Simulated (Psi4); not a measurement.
# C4H8O (2-butanone) at 3 levels

Aim: a comparison of 3 runs (HF/STO-3G, HF/3-21G, B3LYP/6-31G*) of C4H8O (2-butanone). 

The calculation is run with Psi4 1.11.

## Step 1: The system as given

C4H8O has 13 atoms, charge 0, and is taken as a singlet. SMILES: `CCC(C)=O`. The C1–C2 distance was set to 1.985 Å, away from the relaxed value.

Bond lengths: C2–C3 1.512 Å, C3–C4 1.505 Å, C3–O5 1.206 Å, C1–H6 1.091 Å, C1–H7 1.092 Å, C1–H8 1.093 Å, C2–H9 1.094 Å, C2–H10 1.092 Å, C4–H11 1.093 Å, C4–H12 1.095 Å, C4–H13 1.088 Å. Some angles: C2–C3–C4 116.7°, C2–C3–O5 121.3°, C4–C3–O5 121.9°, C3–C2–H9 110.1°, C3–C2–H10 107.8°, C3–C4–H11 111.0°, C3–C4–H12 108.9°, C3–C4–H13 110.4°, H9–C2–H10 108.7°, H11–C4–H12 106.7°. A long bond or contact: C1–C2 1.985 Å.

## Step 2: Energy and forces at HF/STO-3G (run 1)

Input file c4h8o.dat:

```
memory 1600 mb

molecule geom {
  0 1
  C     -1.520461     1.207196    -0.689447
  C      0.104000     0.866600     0.400200
  C      0.917600    -0.253800    -0.206600
  C      0.580900    -1.652300     0.236700
  O      1.778900    -0.032900    -1.021800
  H     -2.104661     2.024896    -0.263647
  H     -1.246061     1.480096    -1.710147
  H     -2.166661     0.327096    -0.736147
  H     -0.181700     0.612400     1.425300
  H      0.731300     1.759600     0.423400
  H     -0.499800    -1.816400     0.230900
  H      0.914800    -1.787200     1.270500
  H      1.077500    -2.382200    -0.399800
  symmetry c1
}

set reference rhf
set puream true
set e_convergence 1e-09
set d_convergence 1e-08
set scf_type pk

energy_value = gradient("hf/STO-3G")
```

On the command line:

```bash
$ psi4 c4h8o.dat c4h8o.out -n 1
```

c4h8o.out:

```text
[...]
  Running in c1 symmetry.
[...]
  Nuclear repulsion =  169.255224150216549
[...]
  Multiplicity = 1
[...]
  Nalpha       = 20
  Nbeta        = 20
[...]
    Number of basis functions: 33
[...]
   @RHF iter   1:  -227.88779394499136   -4.08525e+00   1.32828e-02 ADIIS/DIIS
[...]
   @RHF iter  12:  -228.03011744686847   -6.76437e-12   6.95844e-09 DIIS
[...]
  @RHF Final Energy:  -228.03011744686847
   => Energetics <=
    Nuclear Repulsion Energy =            169.2552241502165487
    One-Electron Energy =                -646.3118779556413074
    Two-Electron Energy =                 249.0265363585562568
    Total Energy =                       -228.0301174468684735
[...]
 Multipole Moments:
 ------------------------------------------------------------------------------------
     Multipole            Electronic (a.u.)      Nuclear  (a.u.)        Total (a.u.)
 ------------------------------------------------------------------------------------
 L = 1.  Multiply by 2.5417464519 to convert [e a0] to [Debye]
 Dipole X            :          5.3616032           -5.9505077           -0.5889045
 Dipole Y            :         -0.1309557            0.0267938           -0.1041620
 Dipole Z            :         -1.7591028            2.2211973            0.4620945
 Magnitude           :                                                    0.7557708
[...]
  -Total Gradient:
     Atom            X                  Y                   Z
    ------   -----------------  -----------------  -----------------
       1       -0.092867911654     0.018868598185    -0.063926203932
       2        0.107829193953    -0.033115201741     0.055653801433
       3        0.016425852528    -0.003810784804     0.001907482449
       4        0.009374106861     0.026499634166    -0.018471188127
       5       -0.028261067476    -0.006737054425     0.024452700507
       6       -0.008984587826     0.000982633968    -0.006148551241
       7       -0.009002410060     0.001775361839    -0.005619810798
       8       -0.010222050928     0.002438125821    -0.006375840466
       9        0.008379563870    -0.002950071414     0.006831173329
      10        0.010634782451    -0.005107702235     0.004762487405
      11       -0.006549218134    -0.000124498600     0.003232108178
      12        0.000606449213     0.002085331376     0.006482239548
[...]
```

It took 2.7 s on 1 thread of Intel Xeon Platinum 8259CL at 2.50GHz (Skylake/Cascade Lake), shared host; peak memory 0.18 GiB.

## Step 3: A single-point energy at HF/3-21G (run 2)

Input file c4h8o.xyz:

```xyz
13
C4H8O
C     -1.520461     1.207196    -0.689447
C      0.104000     0.866600     0.400200
C      0.917600    -0.253800    -0.206600
C      0.580900    -1.652300     0.236700
O      1.778900    -0.032900    -1.021800
H     -2.104661     2.024896    -0.263647
H     -1.246061     1.480096    -1.710147
H     -2.166661     0.327096    -0.736147
H     -0.181700     0.612400     1.425300
H      0.731300     1.759600     0.423400
H     -0.499800    -1.816400     0.230900
H      0.914800    -1.787200     1.270500
H      1.077500    -2.382200    -0.399800
```

Input file calc.py:

```python
import psi4

psi4.set_memory('1600 MB')
psi4.set_num_threads(1)
psi4.core.set_output_file('output.dat', False)

with open('c4h8o.xyz') as f:
    atoms = ''.join(f.readlines()[2:])
m = psi4.geometry('0 1\n' + atoms + 'symmetry c1')

psi4.set_options({
    'puream': True,
    'e_convergence': 1e-09,
    'd_convergence': 1e-08,
    'scf_type': 'pk',
})

result, w = psi4.energy("hf/3-21G", molecule=m, return_wfn=True)
print('E =', round(result, 9))
```

On the command line:

```bash
$ python calc.py
```

output.dat:

```text
[...]
  Running in c1 symmetry.
[...]
  Nuclear repulsion =  169.255224150216549
[...]
  Multiplicity = 1
[...]
  Nalpha       = 20
  Nbeta        = 20
[...]
    Number of basis functions: 61
[...]
   @RHF iter   1:  -229.53375584878236   -1.35284e+00   7.59049e-03 ADIIS/DIIS
[...]
   @RHF iter  14:  -229.65107474406605   -8.52651e-13   3.23494e-09 DIIS
[...]
    Orbital Energies [Eh]
    ---------------------
    Doubly Occupied:
       1A    -20.444195     2A    -11.273275     3A    -11.206658
       4A    -11.204417     5A    -11.171277     6A     -1.398930
       7A     -1.035539     8A     -0.967942     9A     -0.910732
      10A     -0.722245    11A     -0.644677    12A     -0.629957
      13A     -0.601864    14A     -0.571222    15A     -0.559639
      16A     -0.542231    17A     -0.523224    18A     -0.498430
      19A     -0.423831    20A     -0.391524
[...]
  @RHF Final Energy:  -229.65107474406605
   => Energetics <=
    Nuclear Repulsion Energy =            169.2552241502165487
    One-Electron Energy =                -646.3689771819498446
    Two-Electron Energy =                 247.4626782876672166
    Total Energy =                       -229.6510747440660509
[...]
 Multipole Moments:
 ------------------------------------------------------------------------------------
     Multipole            Electronic (a.u.)      Nuclear  (a.u.)        Total (a.u.)
 ------------------------------------------------------------------------------------
 L = 1.  Multiply by 2.5417464519 to convert [e a0] to [Debye]
 Dipole X            :          4.9323161           -5.9505077           -1.0181916
 Dipole Y            :         -0.1630327            0.0267938           -0.1362389
 Dipole Z            :         -1.5063033            2.2211973            0.7148940
 Magnitude           :                                                    1.2515385
[...]
```

Standard output:

```text
E = -229.651074744
```

Run time: 2.6 s. Hardware: 1 thread of Intel Xeon Platinum 8259CL at 2.50GHz (Skylake/Cascade Lake), shared host; peak memory 0.2 GiB.

## Step 4: Energy and forces at B3LYP/6-31G(d) (Cartesian functions) (run 3)

c4h8o.xyz is that of step 3.

Input file c4h8o.py:

```python
import psi4

psi4.set_memory(1600000000)
psi4.set_num_threads(1)
psi4.core.set_output_file('c4h8o.out', False)

with open('c4h8o.xyz') as f:
    atoms = ''.join(f.readlines()[2:])
m = psi4.geometry('0 1\n' + atoms + 'symmetry c1\nno_reorient\nno_com')

psi4.set_options({
    'basis': '6-31G*',
    'puream': False,
    'e_convergence': 1e-09,
    'd_convergence': 1e-08,
    'scf_type': 'pk',
    'dft_radial_points': 99,
    'dft_spherical_points': 590,
})

result, w = psi4.gradient('b3lyp', molecule=m, return_wfn=True)
psi4.oeprop(w, 'DIPOLE', 'MULLIKEN_CHARGES', 'MAYER_INDICES', title='B3LYP')
print('gradient / Eh bohr^-1')
print(result.np.round(6))
print(f'energy = {w.energy():.10f} Eh')
```

On the command line:

```bash
$ python c4h8o.py
```

c4h8o.out:

```text
[...]
  Running in c1 symmetry.
[...]
  Nuclear repulsion =  169.255224150216549
[...]
  Multiplicity = 1
[...]
  Nalpha       = 20
  Nbeta        = 20
[...]
    Number of basis functions: 91
[...]
   @RKS iter   1:  -232.08525216176943   -6.96737e-01   9.12625e-03 DIIS/ADIIS
[...]
   @RKS iter  12:  -232.41858661051151   -6.62226e-12   8.78877e-09 DIIS
[...]
  @RKS Final Energy:  -232.41858661051151
   => Energetics <=
    Nuclear Repulsion Energy =            169.2552241502165487
    One-Electron Energy =                -649.0002562035700748
    Two-Electron Energy =                 274.1598524424253469
    DFT Exchange-Correlation Energy =     -26.8334069995833460
    Empirical Dispersion Energy =           0.0000000000000000
    VV10 Nonlocal Energy =                  0.0000000000000000
    Total Energy =                       -232.4185866105115110
[...]
  -Total Gradient:
     Atom            X                  Y                   Z
    ------   -----------------  -----------------  -----------------
       1       -0.041692308292     0.008935159630    -0.028665905967
       2        0.042728023034    -0.008266086535     0.028827227428
       3        0.020530017414    -0.002708174299    -0.001140037828
       4        0.001284982553     0.004066514528    -0.003195403787
       5       -0.016595716587    -0.004100519659     0.012840336453
       6       -0.007152889107    -0.001226139132    -0.007796761959
       7       -0.010391132488     0.001226785429    -0.002898349027
       8       -0.007178988171     0.005027774054    -0.005908971861
       9        0.010537738495    -0.002037072362     0.002846861796
      10        0.007709424482    -0.005173443694     0.006218580200
      11        0.002076275690     0.000744547229     0.000168366757
      12       -0.000616556912     0.001885280417    -0.002365457534
[...]
 Multipole Moments:
 ------------------------------------------------------------------------------------
     Multipole            Electronic (a.u.)      Nuclear  (a.u.)        Total (a.u.)
 ------------------------------------------------------------------------------------
 L = 1.  Multiply by 2.5417464519 to convert [e a0] to [Debye]
 Dipole X            :        -22.1630110           21.2559248           -0.9070862
 Dipole Y            :         -1.9325947            1.8165257           -0.1160690
 Dipole Z            :         18.5759823          -17.9314657            0.6445167
 Magnitude           :                                                    1.1187847
[...]
```

On the terminal:

```text
gradient / Eh bohr^-1
[[-0.041692  0.008935 -0.028666]
 [ 0.042728 -0.008266  0.028827]
 [ 0.02053  -0.002708 -0.00114 ]
 [ 0.001285  0.004067 -0.003195]
 [-0.016596 -0.004101  0.01284 ]
 [-0.007153 -0.001226 -0.007797]
 [-0.010391  0.001227 -0.002898]
 [-0.007179  0.005028 -0.005909]
 [ 0.010538 -0.002037  0.002847]
 [ 0.007709 -0.005173  0.006219]
 [ 0.002076  0.000745  0.000168]
 [-0.000617  0.001885 -0.002365]
 [-0.001236  0.001628  0.001065]]
energy = -232.4185866105 Eh
```

It took 47 s on 1 thread of Intel Xeon Platinum 8259CL at 2.50GHz (Skylake/Cascade Lake), shared host; peak memory 0.91 GiB.

## Step 5: All runs side by side

| run | level | task | Cartesian functions | energy (Eh) | dipole moment (D) | HOMO energy (eV) | LUMO energy (eV) | wall time |
| --- | --- | --- | --- | --- | --- | --- | --- | --- |
| 1 | HF/STO-3G | gradient | no | -228.030117 | 1.92 | -8.57 | 7.29 | 2.7 s |
| 2 | HF/3-21G | energy | no | -229.651075 | 3.18 | -10.65 | 3.91 | 2.6 s |
| 3 | B3LYP/6-31G* (Cartesian functions) | gradient | yes | -232.418587 | 2.84 | -6.49 | -0.69 | 47 s |

## Step 6: Summary of results

| quantity | value |
| --- | --- |
| run 3: total energy | -232.41859 Eh |
| run 3: dipole moment | 2.84 D |
| run 3: HOMO energy | -6.49 eV |
| run 3: LUMO energy | -0.69 eV |
| run 3: HOMO–LUMO gap | 5.80 eV |
| run 3: largest force on an atom | 2.684 eV/Å |

The dipole moment (its size) runs from 1.92 D (HF/STO-3G) to 3.18 D (HF/3-21G). The HOMO–LUMO gap runs from 5.80 eV (B3LYP/6-31G*) to 15.86 eV (HF/STO-3G). The two ends differ in method and basis. In run 1 the basis is minimal, so the values are rough. All runs together took 52 s, the longest 47 s.
